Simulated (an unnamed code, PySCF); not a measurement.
Wanted: the gas-phase enthalpy of formation of C1CCCSCC1 at 298 K. Reaction (SMILES): C1CCCSCC1 + 6 C (CH4) + S (H2S) -> 5 CC (C2H6) + 2 CS (CH4S); bond separation energy.

Structures are relaxed separately at B3LYP-D3(BJ)/def2-TZVP in the unnamed code, one conformer each, not searched for the lowest. Correlated levels leave the core frozen unless marked. UHF or UKS for open shells. Spin-orbit coupling is left out. No relativistic terms. CBS marks a two-point X^-3 extrapolation of the correlation energy; Hartree-Fock from the larger set. [CCSD(T)-MP2]/basis is that difference in the basis named. Thermal terms are rigid-rotor harmonic-oscillator values from B3LYP-D3(BJ) frequencies (unnamed code or PySCF) at 298.15 K and 1 atm. 1 Eh = 627.5095 kcal/mol. PBE is always shown; the other two functionals were drawn at random. The atomisation route leaves out scalar relativity and anharmonic zero-point terms, the atoms' spin-orbit terms, and in the frozen-core level the core correlation. Atomic data: G2/97 table in ASE.

Tabulated enthalpies of formation of the partners: C (CH4) -17.8 kcal/mol, ATcT 1.112; CC (C2H6) -20.0 kcal/mol, ATcT 1.112; CS (CH4S) -5.5 kcal/mol, G2/97 table; S (H2S) -4.9 kcal/mol, G2/97 table. G2/97 and CRC values are older and not checked against later work.

```json
[
 {"level": "PBE/def2-TZVPD (unnamed code)", "computed ΔH of the reaction (kcal/mol)": "9.9", "ΔHf by atomisation and measured atoms (kcal/mol)": "-40.2"},
 {"level": "B3LYP-D3(BJ)/def2-TZVPD (unnamed code + dftd3)", "computed ΔH of the reaction (kcal/mol)": "13.0", "ΔHf by atomisation and measured atoms (kcal/mol)": "-13.6"},
 {"level": "wB97M-V/def2-TZVPD (unnamed code)", "computed ΔH of the reaction (kcal/mol)": "14.1", "ΔHf by atomisation and measured atoms (kcal/mol)": "-18.4"},
 {"level": "RI-MP2/CBS(cc-pV(T+d)Z,cc-pV(Q+d)Z)+[CCSD(T)-MP2]/cc-pV(T+d)Z (unnamed code)", "computed ΔH of the reaction (kcal/mol)": "15.4", "ΔHf by atomisation and measured atoms (kcal/mol)": "-14.5"}
]
```

Question: Derive ΔHf from the reaction at each level, and compare how far the levels part by the two routes.

Answer: 
The partners sum to 0.7 kcal/mol (products minus other reactants), so ΔHf = (0.7 - ΔH):
- PBE/def2-TZVPD: -9.2; errors +6.5 by the reaction, -24.5 by atomisation
- B3LYP-D3(BJ)/def2-TZVPD: -12.3; errors +3.4 by the reaction, +2.1 by atomisation
- wB97M-V/def2-TZVPD: -13.4; errors +2.3 by the reaction, -2.7 by atomisation
- RI-MP2/CBS(cc-pV(T+d)Z,cc-pV(Q+d)Z)+[CCSD(T)-MP2]/cc-pV(T+d)Z: -14.7; errors +1.0 by the reaction, +1.2 by atomisation
All levels span 5.5 kcal/mol by the reaction and 26.6 by atomisation; without PBE they span 2.4 and 4.8. The errors are against the measured -15.7 kcal/mol (CRC Handbook).
